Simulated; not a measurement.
**Molecular dynamics of C2H7B**

The input (input.yaml):

```yaml
crystal:
  periodic: [false, false, false]
  atoms:
    - { symbol: B, position_ang: [-0.7268, -0.0414, -0.5299] }
    - { symbol: C, position_ang: [0.7049, 0.9994, 0.0128] }
    - { symbol: C, position_ang: [-0.6715, -1.1871, 0.3594] }
    - { symbol: H, position_ang: [0.3839, -0.3688, -0.0741] }
    - { symbol: H, position_ang: [-1.1617, 0.1173, -1.5939] }
    - { symbol: H, position_ang: [0.3755, 2.0193, -0.1829] }
    - { symbol: H, position_ang: [0.9379, 0.9402, 1.0726] }
    - { symbol: H, position_ang: [1.6096, 0.8565, -0.5756] }
    - { symbol: H, position_ang: [-0.2726, -1.2134, 1.3655] }
    - { symbol: H, position_ang: [-1.1792, -2.122, 0.1461] }
magnetization:
  spin_polarized: true
basis:
  gaussian: { orbitals: def2-SVP }
hamiltonian:
  xc: hf
md:
  timestep: 0.5
  n_steps: 150
  ensemble: nve
  temperature: 300.0
  initial_velocities: maxwell_boltzmann
  seed: 667795
```

Run as:

```bash
$ dft run input.yaml --threads 1 --pin off --max-ram 2048MiB --backend cpu --events-out ev --progress --plain --runs-dir out
```

It starts from a rough guess of a transition structure, not a stationary point.

Output, in part (one step line in 6, the closing report, with atoms numbered from 0):

```
md step     0: t =     0.00 fs  T =   300.0 K  F+E_penalty+E_count = -2837.56815319 eV  E_kin = 0.310224 eV  conserved = -2837.25792919 eV  (74 SCF iters)
md step     6: t =     3.00 fs  T =   601.2 K  F+E_penalty+E_count = -2837.87746640 eV  E_kin = 0.621692 eV  conserved = -2837.25577440 eV  (41 SCF iters)
md step    12: t =     6.00 fs  T =  1876.3 K  F+E_penalty+E_count = -2839.20007522 eV  E_kin = 1.940226 eV  conserved = -2837.25984928 eV  (36 SCF iters)
md step    18: t =     9.00 fs  T =  2779.5 K  F+E_penalty+E_count = -2840.13551849 eV  E_kin = 2.874185 eV  conserved = -2837.26133333 eV  (34 SCF iters)
md step    24: t =    12.00 fs  T =  2623.7 K  F+E_penalty+E_count = -2839.97143963 eV  E_kin = 2.713109 eV  conserved = -2837.25833108 eV  (35 SCF iters)
md step    30: t =    15.00 fs  T =  2728.5 K  F+E_penalty+E_count = -2840.08175924 eV  E_kin = 2.821510 eV  conserved = -2837.26024951 eV  (37 SCF iters)
md step    36: t =    18.00 fs  T =  2546.0 K  F+E_penalty+E_count = -2839.89665794 eV  E_kin = 2.632718 eV  conserved = -2837.26393958 eV  (36 SCF iters)
md step    42: t =    21.00 fs  T =  1800.4 K  F+E_penalty+E_count = -2839.12231188 eV  E_kin = 1.861712 eV  conserved = -2837.26059975 eV  (36 SCF iters)
md step    48: t =    24.00 fs  T =  1609.3 K  F+E_penalty+E_count = -2838.92323914 eV  E_kin = 1.664128 eV  conserved = -2837.25911107 eV  (35 SCF iters)
md step    54: t =    27.00 fs  T =  2027.3 K  F+E_penalty+E_count = -2839.35640439 eV  E_kin = 2.096404 eV  conserved = -2837.25999998 eV  (35 SCF iters)
md step    60: t =    30.00 fs  T =  2527.3 K  F+E_penalty+E_count = -2839.87400653 eV  E_kin = 2.613401 eV  conserved = -2837.26060554 eV  (37 SCF iters)
md step    66: t =    33.00 fs  T =  2172.8 K  F+E_penalty+E_count = -2839.50390694 eV  E_kin = 2.246854 eV  conserved = -2837.25705248 eV  (36 SCF iters)
md step    72: t =    36.00 fs  T =  2215.8 K  F+E_penalty+E_count = -2839.55130320 eV  E_kin = 2.291302 eV  conserved = -2837.26000104 eV  (36 SCF iters)
md step    78: t =    39.00 fs  T =  2351.7 K  F+E_penalty+E_count = -2839.69359124 eV  E_kin = 2.431855 eV  conserved = -2837.26173575 eV  (36 SCF iters)
md step    84: t =    42.00 fs  T =  2211.1 K  F+E_penalty+E_count = -2839.54765865 eV  E_kin = 2.286433 eV  conserved = -2837.26122556 eV  (36 SCF iters)
md step    90: t =    45.00 fs  T =  2046.3 K  F+E_penalty+E_count = -2839.37543637 eV  E_kin = 2.115991 eV  conserved = -2837.25944502 eV  (36 SCF iters)
md step    96: t =    48.00 fs  T =  2166.2 K  F+E_penalty+E_count = -2839.50125274 eV  E_kin = 2.240018 eV  conserved = -2837.26123468 eV  (34 SCF iters)
md step   102: t =    51.00 fs  T =  1722.1 K  F+E_penalty+E_count = -2839.04081896 eV  E_kin = 1.780823 eV  conserved = -2837.25999645 eV  (34 SCF iters)
md step   108: t =    54.00 fs  T =  1255.9 K  F+E_penalty+E_count = -2838.55375512 eV  E_kin = 1.298656 eV  conserved = -2837.25509925 eV  (36 SCF iters)
md step   114: t =    57.00 fs  T =  2437.3 K  F+E_penalty+E_count = -2839.78127365 eV  E_kin = 2.520374 eV  conserved = -2837.26089956 eV  (35 SCF iters)
md step   120: t =    60.00 fs  T =  3034.1 K  F+E_penalty+E_count = -2840.40169757 eV  E_kin = 3.137484 eV  conserved = -2837.26421399 eV  (34 SCF iters)
md step   126: t =    63.00 fs  T =  2323.2 K  F+E_penalty+E_count = -2839.66411242 eV  E_kin = 2.402332 eV  conserved = -2837.26178072 eV  (36 SCF iters)
md step   132: t =    66.00 fs  T =  1780.7 K  F+E_penalty+E_count = -2839.10242696 eV  E_kin = 1.841409 eV  conserved = -2837.26101818 eV  (38 SCF iters)
md step   138: t =    69.00 fs  T =  1590.4 K  F+E_penalty+E_count = -2838.90542079 eV  E_kin = 1.644564 eV  conserved = -2837.26085664 eV  (40 SCF iters)
md step   144: t =    72.00 fs  T =  1512.3 K  F+E_penalty+E_count = -2838.82245192 eV  E_kin = 1.563793 eV  conserved = -2837.25865912 eV  (38 SCF iters)
md step   150: t =    75.00 fs  T =  1504.6 K  F+E_penalty+E_count = -2838.81418844 eV  E_kin = 1.555870 eV  conserved = -2837.25831842 eV  (41 SCF iters)
Total energy: -2838.81418844 eV, -104.3244972078 hartree
Atom 0 at    -0.195310    -0.363878    -0.723877 Å, force     0.918652     3.662325     1.633584 eV/Å
Atom 1 at     0.475199     1.307202     0.119483 Å, force    -1.110846    -1.968350    -4.065165 eV/Å
Atom 2 at    -0.771465    -1.215996     0.413894 Å, force    -7.284472     1.865961    -1.557600 eV/Å
Atom 3 at    -1.707153    -1.896381     0.129859 Å, force     2.966837     0.532473     0.473269 eV/Å
Atom 4 at    -0.039348    -0.719362    -1.866443 Å, force     0.156238     0.429160     0.136792 eV/Å
Atom 5 at    -0.364136     1.995827     0.303063 Å, force    -0.015250    -0.748449     1.000553 eV/Å
Atom 6 at     1.234844     1.184387     0.893183 Å, force    -0.505751    -0.082751     0.205200 eV/Å
Atom 7 at     0.905333     1.841113    -0.730054 Å, force     0.791982    -0.030798     0.074746 eV/Å
Atom 8 at     0.193155    -1.592076     0.490283 Å, force     1.983671    -1.892248     2.114029 eV/Å
Atom 9 at    -1.300911    -0.449448     1.097524 Å, force     2.098937    -1.767324    -0.015407 eV/Å
Dipole moment:    -0.067405    -0.089494    -0.057542 e Å
```

All steps were run. The conserved energy stayed within 0.77 meV per atom of its start (net change -0.039 meV per atom), so the integration is sound. The system heated up, since it started high on the potential surface and ran downhill. A run of 0.075 ps of so small a system gives no equilibrium averages. The orbitals stay closed-shell, which can raise the energy where a bond breaks towards radicals; this wasn't checked here.

The step under study would form C2–H4 and break B1–C2, C3–H4. These pairs go: C2–H4 1.41 → 3.88 Å, B1–C2 1.85 → 1.99 Å, C3–H4 1.40 → 1.19 Å. In the last frame they stand as before the step (other bonds may differ from the relaxed reactants and products). Also parted: B1–H4 1.24 → 2.32 Å. It ends as one piece, C2H7B. Pairs count as bonded within 1.25 times the sum of covalent radii (0.12 Å more for H–H).

Last frame:

```xyz
10
Properties=species:S:1:pos:R:3
B -0.195 -0.364 -0.724
C 0.475 1.307 0.119
C -0.771 -1.216 0.414
H -1.707 -1.896 0.130
H -0.039 -0.719 -1.866
H -0.364 1.996 0.303
H 1.235 1.184 0.893
H 0.905 1.841 -0.730
H 0.193 -1.592 0.490
H -1.301 -0.449 1.097
```

Run time: 4.9 min on 1 thread of Arm Neoverse N1, with other jobs on the host, peak memory 0.14 GiB.
